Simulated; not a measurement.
## Molecular dynamics of C2H3O2 + H2O, charge -1

input.yaml

```yaml
crystal:
  periodic: [false, false, false]
  atoms:
    - { symbol: C, position_ang: [-0.260763, 0.683088, -0.743826] }
    - { symbol: C, position_ang: [0.514773, -0.742233, -0.862553] }
    - { symbol: O, position_ang: [1.040508, -1.096874, -1.97474] }
    - { symbol: O, position_ang: [0.539267, -1.455099, 0.275893] }
    - { symbol: H, position_ang: [-0.602486, 0.744343, 0.330359] }
    - { symbol: H, position_ang: [-1.117966, 0.721375, -1.435371] }
    - { symbol: H, position_ang: [0.410883, 1.519156, -0.998896] }
    - { symbol: O, position_ang: [-0.63002, -0.026132, 1.889206] }
    - { symbol: H, position_ang: [-0.103376, -0.754154, 1.211574] }
    - { symbol: H, position_ang: [0.20928, 0.406431, 2.308355] }
total_charge: -1
basis:
  gaussian: { orbitals: STO-3G }
hamiltonian:
  xc: b3lyp
md:
  timestep: 0.25
  n_steps: 600
  ensemble: nve
  temperature: 300.0
  initial_velocities: maxwell_boltzmann
  seed: 139100
  masses: [{ species: H, mass: 10.0 }]
scf:
  lower_state_search: "off"
```

Launched with:

```bash
$ dft run input.yaml --threads 1 --pin off --max-ram 2048MiB --backend cpu --events-out ev --progress --plain --runs-dir out
```

It starts from a relaxed structure.

Output, in part (step lines, the closing report, with atoms numbered from 0; the dipole of an ion depends on the origin):

```
md step     0: t =     0.00 fs  T =   300.0 K  F+E_penalty+E_count = -8181.31751570 eV  E_kin = 0.310224 eV  conserved = -8181.00729170 eV  (14 SCF iters)
md step     1: t =     0.25 fs  T =   299.4 K  F+E_penalty+E_count = -8181.31692527 eV  E_kin = 0.309635 eV  conserved = -8181.00729033 eV  (15 SCF iters)
md step     2: t =     0.50 fs  T =   297.7 K  F+E_penalty+E_count = -8181.31512072 eV  E_kin = 0.307833 eV  conserved = -8181.00728812 eV  (15 SCF iters)
md step     3: t =     0.75 fs  T =   294.8 K  F+E_penalty+E_count = -8181.31213422 eV  E_kin = 0.304850 eV  conserved = -8181.00728468 eV  (15 SCF iters)
md step     4: t =     1.00 fs  T =   290.8 K  F+E_penalty+E_count = -8181.30801372 eV  E_kin = 0.300733 eV  conserved = -8181.00728068 eV  (15 SCF iters)
md step     5: t =     1.25 fs  T =   285.8 K  F+E_penalty+E_count = -8181.30282009 eV  E_kin = 0.295544 eV  conserved = -8181.00727589 eV  (15 SCF iters)
md step     6: t =     1.50 fs  T =   279.8 K  F+E_penalty+E_count = -8181.29662716 eV  E_kin = 0.289357 eV  conserved = -8181.00727040 eV  (15 SCF iters)
md step     7: t =     1.75 fs  T =   273.0 K  F+E_penalty+E_count = -8181.28952009 eV  E_kin = 0.282256 eV  conserved = -8181.00726431 eV  (15 SCF iters)
[... lines left out ...]
md step   597: t =   149.25 fs  T =   148.0 K  F+E_penalty+E_count = -8181.16030134 eV  E_kin = 0.153077 eV  conserved = -8181.00722386 eV  (14 SCF iters)
md step   598: t =   149.50 fs  T =   152.4 K  F+E_penalty+E_count = -8181.16478705 eV  E_kin = 0.157559 eV  conserved = -8181.00722816 eV  (14 SCF iters)
md step   599: t =   149.75 fs  T =   156.5 K  F+E_penalty+E_count = -8181.16906977 eV  E_kin = 0.161838 eV  conserved = -8181.00723221 eV  (14 SCF iters)
md step   600: t =   150.00 fs  T =   160.4 K  F+E_penalty+E_count = -8181.17308779 eV  E_kin = 0.165852 eV  conserved = -8181.00723593 eV  (14 SCF iters)
Total energy: -8181.17324299 eV, -300.6525712815 hartree
Atom 0 at    -0.276062     0.684537    -0.795990 Å, force    -0.759615     0.801046     1.232075 eV/Å
Atom 1 at     0.516748    -0.763086    -0.854017 Å, force    -0.044281     0.291581     0.116182 eV/Å
Atom 2 at     1.019857    -1.145581    -1.966034 Å, force    -0.023126    -0.051314    -0.011150 eV/Å
Atom 3 at     0.598057    -1.409846     0.320781 Å, force    -0.080376     0.134831    -0.543610 eV/Å
Atom 4 at    -0.713591     0.812763     0.287516 Å, force     0.755417    -0.496779    -1.375749 eV/Å
Atom 5 at    -1.110043     0.770183    -1.545955 Å, force     0.682782    -0.170031     0.415002 eV/Å
Atom 6 at     0.426546     1.544226    -0.966516 Å, force    -0.373997    -0.621737    -0.103502 eV/Å
Atom 7 at    -0.625712    -0.042777     1.929365 Å, force    -0.206417    -0.062147    -0.279413 eV/Å
Atom 8 at    -0.114289    -0.704899     1.203216 Å, force    -0.225938    -0.375841     0.042979 eV/Å
Atom 9 at     0.255804     0.270341     2.340166 Å, force     0.275551     0.550391     0.507185 eV/Å
Dipole moment:     0.022840     0.279235     0.029616 e Å
```

The steps, from the saved trajectory:

| time (fs) | T (K) | potential energy less start (eV) | conserved less start (meV/atom) |
| --- | --- | --- | --- |
| 0 | 300 | 0.000 | 0.00 |
| 5 | 151 | 0.154 | 0.01 |
| 10 | 116 | 0.190 | 0.01 |
| 15 | 174 | 0.130 | 0.01 |
| 20 | 148 | 0.157 | 0.01 |
| 25 | 101 | 0.206 | 0.01 |
| 30 | 147 | 0.158 | 0.01 |
| 35 | 158 | 0.147 | 0.01 |
| 40 | 136 | 0.170 | 0.01 |
| 45 | 127 | 0.179 | 0.01 |
| 50 | 121 | 0.185 | 0.01 |
| 55 | 204 | 0.100 | 0.00 |
| 60 | 131 | 0.174 | 0.01 |
| 65 | 161 | 0.144 | 0.01 |
| 70 | 200 | 0.104 | 0.01 |
| 75 | 121 | 0.185 | 0.01 |
| 80 | 110 | 0.197 | 0.01 |
| 85 | 177 | 0.127 | 0.00 |
| 90 | 116 | 0.191 | 0.01 |
| 95 | 114 | 0.192 | 0.01 |
| 100 | 205 | 0.098 | 0.00 |
| 105 | 141 | 0.165 | 0.01 |
| 110 | 116 | 0.190 | 0.01 |
| 115 | 208 | 0.096 | 0.00 |
| 120 | 160 | 0.144 | 0.01 |
| 125 | 118 | 0.188 | 0.01 |
| 130 | 150 | 0.155 | 0.01 |
| 135 | 166 | 0.139 | 0.01 |
| 140 | 161 | 0.144 | 0.01 |
| 145 | 103 | 0.204 | 0.01 |
| 150 | 160 | 0.144 | 0.01 |

The run went to its last step. The conserved energy stayed within 0.014 meV per atom of its start (net change 0.0056 meV per atom), so the integration is sound. Over the second half the temperature averaged 0.48 of the 300 K drawn at the start: a run that starts near a minimum puts about half its kinetic energy into the potential. A run of 0.15 ps of so small a system gives no equilibrium averages. Limits of this set-up: minimal basis, an anion without diffuse functions.

The same pairs are bonded in the first frame and the last. Pairs count as bonded within 1.25 times the sum of covalent radii (0.12 Å more for H–H).

Last frame:

```xyz
10
Properties=species:S:1:pos:R:3
C -0.276 0.684 -0.796
C 0.517 -0.763 -0.854
O 1.020 -1.146 -1.966
O 0.598 -1.410 0.321
H -0.714 0.813 0.287
H -1.110 0.770 -1.546
H 0.426 1.544 -0.967
O -0.626 -0.043 1.929
H -0.114 -0.705 1.203
H 0.256 0.270 2.340
```

Run time: 12 min on 1 thread of Arm Neoverse V1 (shared host), peak memory 0.08 GiB.
